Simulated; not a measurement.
Input:

```yaml
crystal:
  periodic: [false, false, false]
  atoms:
    - { symbol: B, position_ang: [0.0, 0.0, 0.0] }
    - { symbol: H, position_ang: [0.6594, 0.0, 1.2237] }
    - { symbol: C, position_ang: [1.7899, 0.0, 0.1905] }
    - { symbol: H, position_ang: [2.1194, -1.0462, 0.0203] }
    - { symbol: H, position_ang: [1.6534, 0.508, -0.7869] }
    - { symbol: H, position_ang: [2.5594, 0.5381, 0.7823] }
    - { symbol: C, position_ang: [-1.3856, 0.0, -0.8] }
    - { symbol: H, position_ang: [-1.9458, -0.9305, -0.5708] }
    - { symbol: H, position_ang: [-1.9898, 0.8797, -0.4946] }
    - { symbol: H, position_ang: [-1.1839, 0.0508, -1.8903] }
basis:
  gaussian: { orbitals: def2-mTZVP }
hamiltonian:
  xc: b3lyp
relax:
  f_tol: 0.15
  max_steps: 25
  restrain:
    - { distance: [1, 2], at: 1.11, k: 30.0 }
    - { distance: [0, 1], at: 2.39, k: 30.0 }
    - { distance: [0, 2], at: 2.8, k: 30.0 }
```

Run as:

```bash
$ dft run input.yaml --threads 1 --pin off --max-ram 2048MiB --backend cpu --events-out ev --progress --plain --runs-dir out
```

Hardware: 1 thread of Arm Neoverse V1, with other jobs on the host.

Q: Roughly how long does this run take, and how much memory?

A: 51 s, with a peak of 0.13 GiB, for 19 ionic steps.
